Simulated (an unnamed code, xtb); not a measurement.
System: CS$_{2}$, charge 0, multiplicity 3. SMILES of the parent species: S=C=S
Coordinates optimised at B3LYP-D3(BJ)/def2-TZVP (unnamed code):
```
C
S 1 1.6250
S 1 1.6250 2 126.12
```
Charge 0, spin multiplicity 3.

Harmonic wavenumbers from GFN2-xTB (xtb, at its own minimum), cm⁻¹: 238, 823, 1066.

Task: Give the harmonic wavenumbers at B3LYP-D3(BJ)/def2-TZVP (unnamed code, finite differences of forces, unscaled).

Result: 278, 802, 1045 cm⁻¹. Zero-point energy 3.0 kcal/mol.

Task: From these and the geometry, give the ideal-gas thermochemistry at 298.15 K and 1 atm (rigid rotor, harmonic oscillator).

Result: Point group C2v, rotational symmetry number 2. Rotational constants 92.18, 3.756, 3.609 GHz. S(trans) 38.91, S(rot) 21.69, S(vib) 1.83, S(elec, spin only) 2.18, S 64.6 cal/(mol K). H(298) - H(0) 2.72 kcal/mol; G - E(el) -13.5 kcal/mol.
